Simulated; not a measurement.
**CH4O (methanol) at 6 levels**

Aim: a comparison of 6 runs (HF/def2-SVP, HF/aug-cc-pVDZ, HF/def2-TZVP, revPBE0-D4/aug-pcseg-1, BCCD/6-31G, CCSD(T)/6-31G*) of CH4O (methanol). 

The results are computed with an electronic-structure code.

3 further runs of the same task are left out: 3 set aside as unsound or not needed.

## Step 1: The system as given

CH4O has 6 atoms, charge 0, and is taken as a singlet. SMILES: `CO`. The shape is that of a PBE0-D4/def2-TZVP optimisation.

Bond lengths: C1–O2 1.409 Å, C1–H3 1.090 Å, C1–H4 1.097 Å, C1–H5 1.097 Å, O2–H6 0.959 Å. Angles: C1–O2–H6 108.5°, O2–C1–H3 107.0°, O2–C1–H4 112.4°, O2–C1–H5 112.4°, H3–C1–H4 108.1°, H3–C1–H5 108.1°, H4–C1–H5 108.6°.

## Step 2: Energy and forces at HF/def2-SVP (run 1)

Input file input.yaml:

```yaml
crystal:
  periodic: [false, false, false]
  atoms:
    - {symbol: C, position_ang: [-0.088400, -0.207400, -0.275700]}
    - {symbol: O, position_ang: [-0.165000, 0.316500, 1.030100]}
    - {symbol: H, position_ang: [-0.864700, -0.968400, -0.360900]}
    - {symbol: H, position_ang: [0.878800, -0.683600, -0.479200]}
    - {symbol: H, position_ang: [-0.272700, 0.554400, -1.043400]}
    - {symbol: H, position_ang: [0.512100, 0.988500, 1.129100]}
basis:
  gaussian:
    orbitals: def2-SVP
hamiltonian:
  xc: hf
accuracy: high
output: {forces: true, orbitals: {seedname: orbitals}}
```

On the command line:

```
$ dft run input.yaml --threads 1 --pin off --max-ram 2610MiB --events-out events.jsonl --progress --plain --runs-dir runs
```

Output:

```text
Warning: RAYON_NUM_THREADS=1 ignored (pool sized by the plan → 1); use --threads N
Functional definition: HF
  name "HF"
  exchange = exact_x
  correlation = 0
1108 factors; integrals over basis functions are off by at most 3.2e-9 eV
mean field evaluation 1: about -3126.5773 eV, gradient 2.7e1 eV
mean field evaluation 2: about -3126.5794 eV, gradient 2.7e1 eV
mean field evaluation 4: about -3128.0507 eV, gradient 2.4e0 eV
mean field evaluation 8: about -3128.0661 eV, gradient 4.2e-5 eV
mean field -3128.06609840 eV, -114.9543088367 hartree, gradient 6.0e-8 eV, S^2 0.000000; 0 other end points of the search recorded, 0 dependent functions left out
the calculation of the forces begins
reference -3128.06609840 eV, -114.9543088367 hartree; 9, 9 occupied and 39, 39 virtual orbitals, 1108 factors
Total energy: -3128.06609840 eV, -114.9543088367 hartree
Atom 0 at    -0.088400    -0.207400    -0.275700 Å, force    -0.153818     0.099337     0.531541 eV/Å
Atom 1 at    -0.165000     0.316500     1.030100 Å, force     0.788120     0.442227    -0.628798 eV/Å
Atom 2 at    -0.864700    -0.968400    -0.360900 Å, force     0.068425     0.044972    -0.042592 eV/Å
Atom 3 at     0.878800    -0.683600    -0.479200 Å, force    -0.083818     0.072182     0.046527 eV/Å
Atom 4 at    -0.272700     0.554400    -1.043400 Å, force     0.032036    -0.052510     0.103159 eV/Å
Atom 5 at     0.512100     0.988500     1.129100 Å, force    -0.650945    -0.606207    -0.009837 eV/Å
Dipole moment:     0.254549     0.110248    -0.275130 e Å
```

It took 0.38 s on 1 thread of AMD EPYC 9B45 (Zen 5), shared host.

## Step 3: Energy and forces at HF/aug-cc-pVDZ (run 2)

input.yaml, as its differences from that of step 2:

```diff
@@ -10,7 +10,5 @@
 basis:
-  gaussian:
-    orbitals: def2-SVP
-hamiltonian:
-  xc: hf
+  gaussian: {orbitals: aug-cc-pVDZ}
+output: {forces: true, orbitals: {seedname: orbitals}}
+hamiltonian: {xc: hf}
 accuracy: high
-output: {forces: true, orbitals: {seedname: orbitals}}
```

On the command line:

```
$ dft run input.yaml --threads 1 --pin off --max-ram 2610MiB --events-out events.jsonl --progress --plain --runs-dir runs
```

Output:

```text
Warning: RAYON_NUM_THREADS=1 ignored (pool sized by the plan → 1); use --threads N
[... 4 set-up lines as earlier in the session ...]
1639 factors; integrals over basis functions are off by at most 3.2e-9 eV
mean field evaluation 1: about -3129.0765 eV, gradient 3.0e1 eV
mean field evaluation 2: about -3129.0767 eV, gradient 3.0e1 eV
mean field evaluation 4: about -3130.9680 eV, gradient 2.7e0 eV
mean field evaluation 8: about -3130.9890 eV, gradient 1.0e-4 eV
mean field -3130.98898836 eV, -115.0617230618 hartree, gradient 1.0e-8 eV, S^2 0.000000; 0 other end points of the search recorded, 0 dependent functions left out
the calculation of the forces begins
reference -3130.98898836 eV, -115.0617230618 hartree; 9, 9 occupied and 73, 73 virtual orbitals, 1639 factors
Total energy: -3130.98898836 eV, -115.0617230618 hartree
Atom 0 at    -0.088400    -0.207400    -0.275700 Å, force    -0.122324    -0.161701    -0.105381 eV/Å
Atom 1 at    -0.165000     0.316500     1.030100 Å, force     0.837129     0.673444    -0.221289 eV/Å
Atom 2 at    -0.864700    -0.968400    -0.360900 Å, force     0.073795     0.077893     0.018834 eV/Å
Atom 3 at     0.878800    -0.683600    -0.479200 Å, force    -0.107818     0.103545     0.111209 eV/Å
Atom 4 at    -0.272700     0.554400    -1.043400 Å, force     0.029736    -0.044421     0.178585 eV/Å
Atom 5 at     0.512100     0.988500     1.129100 Å, force    -0.710518    -0.648759     0.018042 eV/Å
Dipole moment:     0.240999     0.105137    -0.258860 e Å
```

It took 1.4 s on 1 thread of AMD EPYC 9B45 (Zen 5), shared host.

Run 3 isn't shown in full; the table further down has it.

## Step 4: Energy and gradient at revPBE0-D4/aug-pcseg-1 (run 4)

Input file job.yaml:

```yaml
crystal:
  periodic: [false, false, false]
  atoms:
    - {symbol: C, position_ang: [-0.088400, -0.207400, -0.275700]}
    - {symbol: O, position_ang: [-0.165000, 0.316500, 1.030100]}
    - {symbol: H, position_ang: [-0.864700, -0.968400, -0.360900]}
    - {symbol: H, position_ang: [0.878800, -0.683600, -0.479200]}
    - {symbol: H, position_ang: [-0.272700, 0.554400, -1.043400]}
    - {symbol: H, position_ang: [0.512100, 0.988500, 1.129100]}
basis:
  gaussian:
    orbitals: aug-pcseg-1.json
hamiltonian:
  xc: {name: revPBE0}
  dispersion: d4
  pseudopotentials: {relativity: none}
output: {forces: true}
```

The basis set aug-pcseg-1 is read from a file made from the Basis Set Exchange's data (not shown).

On the command line:

```
$ dft run job.yaml --threads 1 --pin off --max-ram 2610MiB --events-out events.jsonl --progress --plain --runs-dir runs
```

Output:

```text
Warning: RAYON_NUM_THREADS=1 ignored (pool sized by the plan → 1); use --threads N
Functional definition: revPBE0
  name "revPBE0"
  parameter a = 0.25
  parameter kappa = 1.245
  parameter beta = 0.06672455060314922
  exchange = (1 - a)*pbe_x(kappa = kappa, mu = beta*pi^2/3) + a*exact_x
  correlation = pbe_c(beta = beta)
658 factors; their error is unknown
mean field evaluation 1: about -3142.3581 eV, gradient 4.8e1 eV
mean field evaluation 2: about -3138.4629 eV, gradient 6.6e1 eV
mean field evaluation 4: about -3147.0681 eV, gradient 2.2e0 eV
mean field evaluation 8: about -3147.0719 eV, gradient 1.6e-2 eV
mean field -3147.07194768 eV, -115.6527609153 hartree, gradient 4.1e-5 eV, S^2 0.000000; 0 other end points of the search recorded, 0 dependent functions left out
the calculation of the forces begins
reference -3147.07199426 eV, -115.6527626272 hartree; 9, 9 occupied and 73, 73 virtual orbitals, 658 factors
Total energy: -3147.17739478 eV, -115.6566360248 hartree
Atom 0 at    -0.088400    -0.207400    -0.275700 Å, force     0.018650    -0.030659    -0.104638 eV/Å
Atom 1 at    -0.165000     0.316500     1.030100 Å, force    -0.085595    -0.003210     0.168907 eV/Å
Atom 2 at    -0.864700    -0.968400    -0.360900 Å, force    -0.125541    -0.114585     0.003555 eV/Å
Atom 3 at     0.878800    -0.683600    -0.479200 Å, force     0.137808    -0.061173    -0.007269 eV/Å
Atom 4 at    -0.272700     0.554400    -1.043400 Å, force    -0.029096     0.118277    -0.089191 eV/Å
Atom 5 at     0.512100     0.988500     1.129100 Å, force     0.083774     0.091350     0.028637 eV/Å
Dipole moment:     0.222029     0.100712    -0.229986 e Å
```

It took 0.54 s on 1 thread of AMD EPYC 9B45 (Zen 5), shared host.

Run 5 isn't shown in full; the table further down has it.

## Step 5: Energy and forces at CCSD(T)/6-31G(d) (spherical functions) (run 6)

Input file in.yaml:

```yaml
crystal:
  periodic: [false, false, false]
  atoms:
    - {symbol: C, position_ang: [-0.088400, -0.207400, -0.275700]}
    - {symbol: O, position_ang: [-0.165000, 0.316500, 1.030100]}
    - {symbol: H, position_ang: [-0.864700, -0.968400, -0.360900]}
    - {symbol: H, position_ang: [0.878800, -0.683600, -0.479200]}
    - {symbol: H, position_ang: [-0.272700, 0.554400, -1.043400]}
    - {symbol: H, position_ang: [0.512100, 0.988500, 1.129100]}
basis:
  gaussian: {orbitals: 6-31G_st_-spherical.json}
scf: {omitted_lower_state_checks: [cluster_reference, increment]}
accuracy: high
output: {forces: true, orbitals: {seedname: orbitals}}
correlation: {method: ccsd_t, frozen_orbitals: {C: 1, H: 0, O: 1}}
```

The basis set 6-31G* is read from a file made from the Basis Set Exchange's data (not shown).

On the command line:

```
$ dft run in.yaml --threads 1 --pin off --max-ram 2610MiB --events-out events.jsonl --progress --plain --runs-dir runs
```

Output:

```text
Warning: RAYON_NUM_THREADS=1 ignored (pool sized by the plan → 1); use --threads N
[... 4 set-up lines as earlier in the session ...]
these checks for a lower state are left out or cut short: cluster_reference, increment
815 factors; integrals over basis functions are off by at most 3.0e-9 eV
mean field evaluation 1: about -3128.7918 eV, gradient 2.6e1 eV
mean field evaluation 2: about -3128.7927 eV, gradient 2.6e1 eV
mean field evaluation 4: about -3130.2151 eV, gradient 2.3e0 eV
mean field evaluation 8: about -3130.2284 eV, gradient 3.2e-5 eV
mean field -3130.22835142 eV, -115.0337701696 hartree, gradient 1.6e-8 eV, S^2 0.000000; 0 other end points of the search recorded, 0 dependent functions left out
2 core orbitals not correlated: weight in the atoms' cores, before any rotation towards them, 1.000 or more for the frozen orbitals, at most 0.000 for the correlated occupied ones
reference -3130.22835142 eV, -115.0337701696 hartree; 7, 7 occupied and 27, 27 virtual orbitals, 815 factors
second order -8.38090856 eV of doubles, -0.00000000 eV of singles
cycle   1  -8.72772509 eV  change   -3.5e-1 eV  update   5.6e-2
cycle   2  -8.94928663 eV  change   -2.2e-1 eV  update   1.6e-2
cycle   3  -8.98996453 eV  change   -4.1e-2 eV  update   6.2e-3
cycle   4  -8.99066161 eV  change   -7.0e-4 eV  update   1.4e-3
cycle   5  -8.99107084 eV  change   -4.1e-4 eV  update   4.3e-4
cycle   6  -8.99113323 eV  change   -6.2e-5 eV  update   1.4e-4
cycle   7  -8.99106120 eV  change    7.2e-5 eV  update   3.9e-5
cycle   8  -8.99105960 eV  change    1.6e-6 eV  update   1.4e-5
cycle   9  -8.99106003 eV  change   -4.3e-7 eV  update   3.7e-6
cycle  10  -8.99105797 eV  change    2.1e-6 eV  update   9.5e-7
cycle  11  -8.99105859 eV  change   -6.2e-7 eV  update   2.8e-7
cycle  12  -8.99105864 eV  change   -5.6e-8 eV  update   8.3e-8
cycle  13  -8.99105871 eV  change   -6.9e-8 eV  update   3.5e-8
cycle  14  -8.99105874 eV  change   -3.4e-8 eV  update   2.1e-8
cycle  15  -8.99105874 eV  change    3.6e-9 eV  update   1.4e-8
cycle  16  -8.99105857 eV  change    1.7e-7 eV  update   8.0e-8
cycle  17  -8.99105856 eV  change    1.2e-8 eV  update   1.9e-8
cycle  18  -8.99105856 eV  change    3.4e-9 eV  update   5.4e-9
cycle  19  -8.99105856 eV  change  -5.1e-10 eV  update   1.5e-9
perturbative correction -0.16576691 eV, -0.0060918217 hartree
the calculation of the forces begins
Total energy: -3139.38517689 eV, -115.3702772989 hartree
Atom 0 at    -0.088400    -0.207400    -0.275700 Å, force     0.068616    -0.116933    -0.396050 eV/Å
Atom 1 at    -0.165000     0.316500     1.030100 Å, force    -0.557771    -0.273980     0.535245 eV/Å
Atom 2 at    -0.864700    -0.968400    -0.360900 Å, force    -0.131074    -0.106646     0.032026 eV/Å
Atom 3 at     0.878800    -0.683600    -0.479200 Å, force     0.168722    -0.074279    -0.048297 eV/Å
Atom 4 at    -0.272700     0.554400    -1.043400 Å, force    -0.018882     0.127399    -0.140397 eV/Å
Atom 5 at     0.512100     0.988500     1.129100 Å, force     0.470389     0.444439     0.017472 eV/Å
Dipole moment:     0.247300     0.115935    -0.247852 e Å
Checks for a lower state left out: cluster_reference, increment
```

It took 0.78 s on 1 thread of AMD EPYC 9B45 (Zen 5), shared host.

## Step 6: The series

```tsv
run	level	accuracy	task	energy (Eh)	dipole moment (D)	HOMO energy (eV)	LUMO energy (eV)	wall time
1	HF/def2-SVP	high	gradient	-114.954309	1.88	-12.13	4.85	0.38 s
2	HF/aug-cc-pVDZ	high	gradient	-115.061723	1.77	-12.23	0.94	1.4 s
3	HF/def2-TZVP	high	gradient	-115.092385	1.81	-12.23	3.74	1.7 s
4	revPBE0-D4/aug-pcseg-1	medium	gradient	-115.656636	1.61	–	–	0.54 s
5	BCCD/6-31G (sfX2C, density fitting with cc-pVTZ-jkfit, def2-SVP-rifit for correlation)	medium	energy	-115.283578	–	–	–	0.1 s
6	CCSD(T)/6-31G* (spherical functions)	high	gradient	-115.370277	1.77	-12.08	6.16	0.78 s
```

## Step 7: Outcome

| quantity | value |
| --- | --- |
| run 6: total energy | -115.37028 Eh |
| run 6: dipole moment (correlated density) | 1.77 D |
| run 6: HOMO energy (Hartree–Fock orbitals) | -12.08 eV |
| run 6: LUMO energy (Hartree–Fock orbitals) | 6.16 eV |
| run 6: HOMO–LUMO gap (Hartree–Fock orbitals) | 18.24 eV |
| run 6: correlation energy (2 core orbitals frozen) | -336.5 mEh |
| run 6: (T) correction | -6.09 mEh |
| run 6: T1 diagnostic | 0.008 |
| run 6: largest force on an atom | 0.820 eV/Å |

In words: Over runs 1, 2, 3, 4, 6 the dipole moment (its size) runs from 1.61 D (revPBE0-D4/aug-pcseg-1) to 1.88 D (HF/def2-SVP). The two ends differ in method and basis. Over runs 1, 2, 3 the HOMO–LUMO gap runs from 13.17 eV (HF/aug-cc-pVDZ) to 16.99 eV (HF/def2-SVP). All runs together took 4.8 s, the longest 1.7 s.
